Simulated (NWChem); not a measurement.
A series in which one site is exchanged, each optimised at B3LYP/6-31G* with NWChem, gas phase unless a solvent is named. Pople sets run with spherical d functions. This build's default masses of Se (78.918 u) and Br (79.917 u) are each other's, which moves their modes by up to 0.6 %.

A: C=C(F)Cl (C$_{2}$H$_{2}$ClF; site = Cl)
B: C=CF (C$_{2}$H$_{3}$F; site = H)
C: C(=C)(Br)F (C₂H₂BrF; site = Br)
D: C=C(F)F (C2H2F2; site = F)

Values for A:

```
Quantity                                                        Result
--------------------------------------------------------------  ------
dipole (D), B3LYP/6-31G*                                          1.31
highest harmonic frequency (cm⁻¹), B3LYP/6-31G*                   3309
vertical ionisation energy, ΔSCF, PBE/def2-SVP (eV)               9.84
lowest singlet excitation, PBE/def2-SVPD, TDA (eV)                6.10
SMD solvation free energy in n-hexane, B3LYP/6-31G* (kcal/mol)    -1.5
```

Problem. How do these values change for the other members?

Solution. 
```csv
change from A,B,C,D
"dipole (D), B3LYP/6-31G*",-0.07,-0.01,-0.27
"highest harmonic frequency (cm⁻¹), B3LYP/6-31G*",-23,-2,+12
"vertical ionisation energy, ΔSCF, PBE/def2-SVP (eV)",+0.47,-0.23,+0.41
"lowest singlet excitation, PBE/def2-SVPD, TDA (eV)",+0.91,-0.87,+0.62
"SMD solvation free energy in n-hexane, B3LYP/6-31G* (kcal/mol)",+0.5,-0.8,+1.3
```
